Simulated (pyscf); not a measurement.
H₂C=CH–OH + H₂B–OH → HO–BH–CH₂–CH₂–OH, a multi-bond step (singlet surface; B–H, C–H broken, B–C, C–H, C–H formed). PySCF, gas phase, ωB97X-D3(BJ)/def2-SVP geometries. Energies in eV from the separated reactants.

Small-basis levels: PySCF, no dispersion term, spherical d functions. AM1 to PM7: differences of heats of formation from MOPAC, which are fitted to 298 K values and so differ in kind from electronic energies by zero-point and thermal terms. GFN2-xTB: tblite. Cost: rough CPU time at the saddle relative to B3LYP/6-31G*, from one job on a shared machine.

```
level                   barrier  reaction energy        cost
----------------------  -------  ---------------  ----------
BP86/6-31G*                2.90            -1.14           1
B3LYP/3-21G                3.23            -1.26         0.8
B3LYP/LANL2DZ                 …            -1.26         0.8
B3LYP/6-31G*               3.04            -1.13           1
B3LYP/6-311+G**            3.09            -1.04           2
B3LYP/def2-SVP                …            -1.13           1
GFN2-xTB                   3.15            -0.90           –
AM1                        3.34            -1.37           –
PM6                        3.42            -1.38           –
ωB97M-D3(BJ)/def2-TZVP        …            -1.25           –
```

**Question.** Complete the blanks.

**Answer.** 
- B3LYP/LANL2DZ, barrier: 3.21
- B3LYP/def2-SVP, barrier: 3.07
- ωB97M-D3(BJ)/def2-TZVP, barrier: 3.01

Against the last row the barrier runs from -0.11 (BP86/6-31G*) to +0.42 eV (PM6). ωB97M-D3(BJ)/def2-TZVP has limits of its own. On the reactant side the descent ends in a complex, 0.24 eV under the separated species and 3.27 eV under the saddle at ωB97X-D3(BJ)/def2-TZVP. The reactants may also form a dative adduct at H₂B–OH; it and routes through it were not searched. H₂C=CH–OH lies 0.45 eV over its isomer H₃C–CH=O (electronic energy, ωB97M-D3(BJ)/def2-TZVP). HO–BH–CH₂–CH₂–OH lies 2.29 eV over its isomer H₃C–CH₂–B(OH)–OH (electronic energy, ωB97M-D3(BJ)/def2-TZVP). This saddle isn't that of ordinary hydroboration: here a hydrogen also moves from one carbon to the other. Direct addition of B–H across C=C gives the same product over a much lower barrier, so these values don't tell how fast the product forms.
